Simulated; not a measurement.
`C#CCC(C)=O` + H₂ → acetone + acetylene at 600 K and 1 bar (hydrogenolysis of a C–C bond).

Computed with an electronic-structure code on PBE0-D4/def2-TZVP structures; ΔE is electronic, products minus reactants. CCSD(T)/CBS adds triple-zeta CCSD(T) − MP2 to the extrapolated MP2 energy (def2 sets, frozen cores). This one scheme is used for every species. Each species was taken in one conformer, which may not be the lowest.

```
     species  CCSD(T)/CBS energy (Eh)  H − E (kJ/mol)  S (J/(mol·K))
`C#CCC(C)=O`               -268.97434           308.9          439.8
          H₂                 -1.17544            43.9          150.8
   `CC(C)=O`               -192.94016           267.8          372.0
       `C#C`                -77.22717            96.2          235.4
```

H − E and S are ideal-gas, rigid-rotor, harmonic terms from PBE0-D4/def2-TZVP, for one conformer and one mirror image of each species. For small species the MP2-based limit differs from directly extrapolated CCSD(T) by up to some mEh (0.8 for H₂); such offsets cancel only in part. 1 Eh = 2625.50 kJ/mol, R = 8.31446 J/(mol·K).

**Question.** By hand: ΔE, ΔH, ΔS and ΔG.

**Answer.** ΔE = (-192.94016) + (-77.22717) − (-268.97434) − (-1.17544) = -0.01755 Eh = -46.1 kJ/mol. Δ(H − E) = 267.8 + 96.2 − 308.9 − 43.9 = 11.2, so ΔH = -34.9 kJ/mol. ΔS = 372.0 + 235.4 − 439.8 − 150.8 = 16.8 J/(mol·K). ΔG = -34.9 − 600 × (16.8)/1000 = -45.0 kJ/mol.

**Question.** By hand: the equilibrium constant, and the temperature at which ΔG would vanish if ΔH and ΔS stayed fixed.

**Answer.** log₁₀ K = −ΔG/(RT ln 10) = 3.9. ΔH and −TΔS have one sign here, so there is no such temperature.

ΔH outweighs TΔS. A doubt of 5 kJ/mol in ΔE shifts log₁₀ K by 0.4 here. Other conformers and mirror images would add mixing entropy, several J/(mol·K) or more a flexible species. Modes under 60 cm⁻¹, often nearly free rotors, make the harmonic entropy too high. These are equilibria of isolated gas molecules and say nothing of rates. Largest T1 diagnostic: 0.014 (customary marks: 0.02 for closed shells, 0.045 for open ones).

Wall-clock times of runs on species here (2 to 12 atoms): PBE0-D4/def2-TZVP relaxation (4 runs), 0.15 to 79 s each; PBE0-D4/def2-TZVP vibrational analysis (4 runs), 0.15 s to 2.3 min each. They ran on 2 to 4 threads of Intel Xeon 6975P-C (where recorded). Some hosts were shared, and the program was a development build.
